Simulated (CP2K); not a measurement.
# HF/STO-3G run of HNO3 (SMILES O=NOO)

Aim: the energy change on altering one bond length of HNO3 at HF/STO-3G, from 2 runs. 

The calculation is run with CP2K 2026.2.

5 further runs of the same task are left out: 5 that didn't finish.

### 1 The structure to begin with

HNO3 has 5 atoms, charge 0, and is taken as a singlet. SMILES: `O=NOO`. The shape is that of a PBE0-D4/def2-TZVP optimisation. This is one conformer, not always the lowest.

Bond lengths: O1–N2 1.180 Å, N2–O3 1.353 Å, O3–O4 1.401 Å, O4–H5 0.984 Å. Angles: O1–N2–O3 114.6°, N2–O3–O4 114.1°, O3–O4–H5 101.0°.

### 2 A single-point energy at HF/STO-3G

mol.inp

```
&global
 project mol
 run_type ENERGY
 print_level MEDIUM
&end
&force_eval
 method QS
 &dft
  basis_set_file_name ./sto_3g.basis
  potential_file_name POTENTIAL
  charge 0
  multiplicity 1
  &qs
   method GAPW
   eps_default 1.0E-10
  &end
  &mgrid
   cutoff 280
   rel_cutoff 50
   ngrids 4
  &end
  &poisson
   periodic NONE
   poisson_solver MULTIPOLE
  &end
  &scf
   scf_guess ATOMIC
   eps_scf 1.0E-07
   max_scf 150
   added_mos 10
   &diagonalization
    algorithm STANDARD
   &end
   &mixing
    method DIRECT_P_MIXING
    alpha 0.4
   &end
  &end
  &xc
   &xc_functional NONE
   &end
   &hf
    fraction 1
    &screening
     eps_schwarz 1.0E-10
     screen_on_initial_p F
    &end
    &interaction_potential
     potential_type COULOMB
    &end
    &memory
     max_memory 1050
    &end
   &end
  &end
  &print
   &moments
    periodic F
    reference COM
    max_moment 1
   &end
   &mo ON
    energies T
    occupation_numbers T
    ndigits 6
    &each
     qs_scf 0
    &end
    add_last NUMERIC
   &end
   &lowdin ON
   &end
   &hirshfeld OFF
   &end
  &end
 &end
 &subsys
  &cell
   abc [angstrom] 8.9 8.7 8.7
   periodic NONE
  &end
  &coord
   SCALED T
   O    0.50800843   0.40447184   0.59923046
   N    0.39473652   0.42826609   0.53276264
   O    0.40559944   0.53364885   0.41899368
   O    0.54983427   0.59552816   0.40076954
   H    0.60526348   0.54050747   0.48172011
  &end
  &kind O
   basis_set STO-3G
   potential ALL
   lebedev_grid 194
   radial_grid 100
  &end
  &kind N
   basis_set STO-3G
   potential ALL
   lebedev_grid 194
   radial_grid 100
  &end
  &kind H
   basis_set STO-3G
   potential ALL
   lebedev_grid 194
   radial_grid 100
  &end
 &end
&end
```

Run with:

```console
OMP_NUM_THREADS=1 cp2k.psmp mol.inp > mol.out
```

What it wrote:

```text
CP2K| version string:                                       CP2K version 2026.2
[...]
 GLOBAL| Method name                                                        CP2K
[...]
 GLOBAL| Run type                                                         ENERGY
[...]
 *** WARNING in qs_environment.F:2210 :: More added MOs requested than     ***
 *** available. The full set of unoccupied MOs will be used. Use           ***
 *** 'ADDED_MOS -1' to always use all available MOs and to get rid of this ***
[...]
 DFT| Spin restricted Kohn-Sham (RKS) calculation                            RKS
 DFT| Multiplicity                                                             1
[...]
 DFT| Charge                                                                   0
[...]
 QS| Method:                                                                GAPW
[...]
 QS| Density cutoff [a.u.]:                                                140.0
[...]
 QS| Relative density cutoff [a.u.]:                                        25.0
[...]
                             - Atoms:                                          5
[...]
                             - Spherical basis functions:                     21
[...]
 Number of electrons:                                                         32
[...]
     1 P_Mix/Diag. 0.40E+00    0.3     0.66156365      -275.5679884544 -2.76E+02
[...]
    23 DIIS/Diag.  0.10E-06    0.1     0.00000006      -275.6991089095 -1.14E-13
  *** SCF run converged in    23 steps ***
[...]
  Overlap energy of the core charge distribution:               0.00000013901425
  Self energy of the core charge distribution:               -267.94041138565962
  Core Hamiltonian energy:                                    -24.04074895326849
  Hartree energy:                                              76.74886285929759
  Exchange-correlation energy:                                  0.00000000000000
  Hartree-Fock Exchange energy:                               -31.75166214659560
[...]
                     Mulliken Population Analysis
 #  Atom  Element  Kind  Atomic population                           Net charge
       1     O        1          8.135890                             -0.135890
       2     N        2          6.855016                              0.144984
       3     O        1          8.070349                             -0.070349
       4     O        1          8.170323                             -0.170323
       5     H        3          0.768422                              0.231578
 # Total charge                             32.000000                 -0.000000
[...]
  Dipole moment [Debye]
    X=  0.1105467E+01 Y= -0.2920339E+00 Z=  0.7064954E+00  Total=      1.3440520
 ENERGY| Total FORCE_EVAL ( QS ) energy [hartree]           -275.699108909480628
[...]
```

Wall time 3.9 s (1 thread of Arm Neoverse V2, shared host); peak memory 0.39 GiB.

### 3 The distorted shape

job.inp

```
&GLOBAL
    PROJECT_NAME job
    RUN_TYPE ENERGY
    PRINT_LEVEL MEDIUM
&END GLOBAL

&FORCE_EVAL
    METHOD QS
    &DFT
        BASIS_SET_FILE_NAME ./sto_3g.basis
        POTENTIAL_FILE_NAME POTENTIAL
        # Quickstep
        &QS
            METHOD GAPW
            EPS_DEFAULT 1.0E-10
        &END QS
        &MGRID
            CUTOFF 280
            REL_CUTOFF 50
            NGRIDS 4
        &END MGRID
        # isolated system
        &POISSON
            PERIODIC NONE
            POISSON_SOLVER MULTIPOLE
        &END POISSON
        # self-consistent field
        &SCF
            SCF_GUESS ATOMIC
            EPS_SCF 1.0E-07
            MAX_SCF 150
            ADDED_MOS 10
            &DIAGONALIZATION
                ALGORITHM STANDARD
            &END DIAGONALIZATION
            &MIXING
                METHOD DIRECT_P_MIXING
                ALPHA 0.4
            &END MIXING
        &END SCF
        # exchange and correlation
        &XC
            &XC_FUNCTIONAL NONE
            &END XC_FUNCTIONAL
            &HF
                FRACTION 1
                &SCREENING
                    EPS_SCHWARZ 1.0E-10
                &END SCREENING
                &MEMORY
                    MAX_MEMORY 1050
                &END MEMORY
            &END HF
        &END XC
        # extra output
        &PRINT
            &MOMENTS
                PERIODIC F
                REFERENCE COM
                MAX_MOMENT 1
            &END MOMENTS
            &MO ON
                ENERGIES T
                OCCUPATION_NUMBERS T
                NDIGITS 6
                &EACH
                    QS_SCF 0
                &END EACH
                ADD_LAST NUMERIC
            &END MO
            &LOWDIN ON
            &END LOWDIN
            &HIRSHFELD OFF
            &END HIRSHFELD
            &MO_MOLDEN ON
                NDIGITS 8
            &END MO_MOLDEN
        &END PRINT
    &END DFT
    # atoms, cell and kinds
    &SUBSYS
        # box in angstrom
        &CELL
            ABC 9.5 8.9 8.8
            PERIODIC NONE
        &END CELL
        &COORD
            O     -0.505486    -1.104481     1.058334
            N     -1.513606    -0.897471     0.480064
            O     -1.416926     0.019359    -0.509726
            O      0.508600     0.826880    -0.747550
            H      1.001920     0.348200    -0.043280
        &END COORD
        &TOPOLOGY
            &CENTER_COORDINATES
            &END CENTER_COORDINATES
        &END TOPOLOGY
        &KIND O
            BASIS_SET STO-3G
            POTENTIAL ALL
            LEBEDEV_GRID 194
            RADIAL_GRID 100
        &END KIND
        &KIND N
            BASIS_SET STO-3G
            POTENTIAL ALL
            LEBEDEV_GRID 194
            RADIAL_GRID 100
        &END KIND
        &KIND H
            BASIS_SET STO-3G
            POTENTIAL ALL
            LEBEDEV_GRID 194
            RADIAL_GRID 100
        &END KIND
    &END SUBSYS
&END FORCE_EVAL
```

Run with:

```console
OMP_NUM_THREADS=1 cp2k.psmp -i job.inp -o job.out
```

What it wrote:

```text
CP2K| version string:                                       CP2K version 2026.2
[...]
 GLOBAL| Method name                                                        CP2K
[...]
 GLOBAL| Run type                                                         ENERGY
[...]
 *** WARNING in qs_environment.F:2210 :: More added MOs requested than     ***
 *** available. The full set of unoccupied MOs will be used. Use           ***
 *** 'ADDED_MOS -1' to always use all available MOs and to get rid of this ***
[...]
 DFT| Spin restricted Kohn-Sham (RKS) calculation                            RKS
 DFT| Multiplicity                                                             1
[...]
 DFT| Charge                                                                   0
[...]
 QS| Method:                                                                GAPW
[...]
 QS| Density cutoff [a.u.]:                                                140.0
[...]
 QS| Relative density cutoff [a.u.]:                                        25.0
[...]
                             - Atoms:                                          5
[...]
                             - Spherical basis functions:                     21
[...]
 Number of electrons:                                                         32
[...]
     1 P_Mix/Diag. 0.40E+00    0.3     0.62609408      -275.1286759289 -2.75E+02
[...]
    27 DIIS/Diag.  0.28E-06    0.1     0.00000007      -275.5089897619 -1.14E-13
  *** SCF run converged in    27 steps ***
[...]
  Overlap energy of the core charge distribution:               0.00000013901328
  Self energy of the core charge distribution:               -267.94041138565962
  Core Hamiltonian energy:                                    -24.08398310261457
  Hartree energy:                                              76.83827511163496
  Exchange-correlation energy:                                  0.00000000000000
  Hartree-Fock Exchange energy:                               -31.54840943055051
[...]
                     Mulliken Population Analysis
 #  Atom  Element  Kind  Atomic population                           Net charge
       1     O        1          8.129483                             -0.129483
       2     N        2          6.875517                              0.124483
       3     O        1          8.095042                             -0.095042
       4     O        1          8.108865                             -0.108865
       5     H        3          0.791093                              0.208907
 # Total charge                             32.000000                 -0.000000
[...]
  Dipole moment [Debye]
    X=  0.1567024E+01 Y= -0.3445822E-01 Z=  0.5780693E+00  Total=      1.6706037
 ENERGY| Total FORCE_EVAL ( QS ) energy [hartree]           -275.508989761942189
[...]
```

It took 4.8 s on 1 thread of Arm Neoverse V2, shared host; peak memory 0.4 GiB.

### 4 Outcome

At HF/STO-3G:

| quantity | value |
| --- | --- |
| first shape: total energy | -275.69911 Eh |
| first shape: dipole moment | 1.34 D |
| first shape: HOMO energy | -10.19 eV |
| first shape: LUMO energy | 5.41 eV |
| first shape: HOMO–LUMO gap | 15.60 eV |
| distorted shape: total energy | -275.50899 Eh |
| distorted shape: dipole moment | 1.67 D |
| distorted shape: HOMO energy | -8.13 eV |
| distorted shape: LUMO energy | 2.14 eV |
| distorted shape: HOMO–LUMO gap | 10.27 eV |
| energy change with the O3–O4 bond stretched from 1.401 to 2.101 Å | 5.173 eV |

One bond (distorted shape) is far stretched, which a spin-restricted single reference describes badly; a broken-symmetry solution may lie lower. With the O3–O4 bond stretched from 1.401 to 2.101 Å the energy rises by 5.17 eV (499 kJ/mol). The first shape isn't relaxed at this level, so the change isn't measured from a minimum. A restricted reference can't describe the breaking bond well at this length. The minimal basis adds a large error of its own.
